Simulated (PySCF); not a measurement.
An unknown is described by computed data only.

Formula: C4H12N2.

* Rotational structure: rotational constants A, B, C: 6.795, 1.930, 1.623 GHz [GFN2-xTB]
* 1H NMR: chemical shifts (computed TMS as zero) by class: 2.63 (3 H), 2.55 (1 H), 1.93 (1 H), 1.09 (6 H), 1.05 (1 H) ppm [GIAO PBE0/pcSseg-1]
* UV, strongest line: among the 8 lowest singlet transitions: S7 at 7.06 eV (176 nm, f = 0.025) [TDDFT B3LYP/def2-SVPD]
* Dipole: 0.87 D [B3LYP/def2-SVPD]
* NMR, other nuclei: isotropic shieldings of nuclei other than C and H, by class: 136 (1 N), 168 (1 N) ppm [GIAO PBE0/pcSseg-1]
* 13C NMR: chemical shifts (computed TMS as zero) by class: 56.5 (1 C), 43.3 (1 C), 24.7 (2 C) ppm [GIAO PBE0/pcSseg-1]
* Couplings: largest of the computed one-bond spin–spin couplings (means over like bonds): 13C–1H +139.9, 13C–1H +138.8 (×3), 13C–1H +132.1 (×6), 15N–1H -67.8, 15N–1H -65.9, 13C–13C +35.3 (×2), 15N–15N -3.4, 15N–13C -2.8 Hz [B3LYP/pcJ-1, spin–dipole term left out for some pairs]
* UV, first state: lowest singlet excitation: 4.88 eV (254 nm, f = 0.008) [TDDFT B3LYP/def2-SVPD]

The electronic properties come from PySCF, for the isolated species, density fitting. Levels stand in brackets. Isolated species at its GFN2-xTB geometry (one conformer only). GFN2-xTB frequencies show an imaginary mode (70i cm⁻¹), so this geometry is no minimum at that level. NMR classes are plain means over equivalent atoms (diastereotopic ones count apart unless rotation or inversion swaps them), as if these changed places fast.

Task: What is the compound? Reason from the data.

Result: Numbering: `[CH3:1][NH:2][NH:3][CH:4]([CH3:5])[CH3:6]`. Its formula, C4H12N2, gives 0 degrees of unsaturation, so no ring and no π bond. 4 carbons fall into 3 classes; from least to most shielded: sp3 carbon bound to nitrogen [C4] (56.5 ppm), N-methyl carbon [C1] (43.3 ppm), methyl carbon [C5/C6] (24.7 ppm, 2 C). Hydrogen classes from least to most shielded: 3 H on an N-methyl carbon, C1 (2.63 ppm), 1 H on an sp3 carbon bound to nitrogen, C4 (2.55 ppm), 1 H on a hydrazine nitrogen, N3 (1.93 ppm), 6 H on 2 methyl carbons, C5/C6 (1.09 ppm, a mean of values up to 1.6 ppm apart in this geometry), 1 H on a hydrazine nitrogen, N2 (1.05 ppm). The other shieldings belong to: 136 ppm, hydrazine nitrogen [N3]; 168 ppm, hydrazine nitrogen [N2]. The couplings run between: +139.9 Hz, sp3 carbon bound to nitrogen [C4] and its hydrogen; +138.8 Hz, N-methyl carbon [C1] and its hydrogen (with 2 like pairs); +132.1 Hz, methyl carbon [C5] and its hydrogen (with 5 like pairs); -67.8 Hz, hydrazine nitrogen [N3] and its hydrogen; -65.9 Hz, hydrazine nitrogen [N2] and its hydrogen; +35.3 Hz, sp3 carbon bound to nitrogen [C4] and methyl carbon [C5] (with 1 like pair); -3.4 Hz, hydrazine nitrogen [N2] and hydrazine nitrogen [N3]; -2.8 Hz, hydrazine nitrogen [N3] and sp3 carbon bound to nitrogen [C4]. The optimised geometry has point group C1 and is an asymmetric top. Structure: `CNNC(C)C`. Computed isomers that give other values at the same levels: `CCCNNC` (13C chemical shifts (computed TMS as zero) by class: 52.3 (1 C), 39.5 (1 C), 24.8 (1 C), 13.5 (1 C) ppm); `CN(C)N(C)C` (13C chemical shifts (computed TMS as zero) by class: 40.4 (4 C) ppm); `CN[C@@H](C)CN` (13C chemical shifts (computed TMS as zero) by class: 60.4 (1 C), 54.9 (1 C), 37.2 (1 C), 18.3 (1 C) ppm). The assignments are read from this structure; whether some other isomer fits the data as well wasn't checked.

Conformer computed: `[CH3:1][NH:2][NH:3][CH:4]([CH3:5])[CH3:6]`: C1–N2–N3–C4 -142°, N2–N3–C4–C5 -65°.

Wall-clock times with 18 atoms in the input: PBE0/pcSseg-1 NMR shielding (4 runs), 16 to 72 s each; TDDFT B3LYP/def2-SVPD, 78 s; B3LYP/pcJ-1 indirect spin-spin coupling, 2.5 min. They ran on one thread of Arm Neoverse N1 or Arm Neoverse V2 (where recorded). This isn't a like-for-like benchmark. Some hosts were shared with other jobs, which can slow a run.
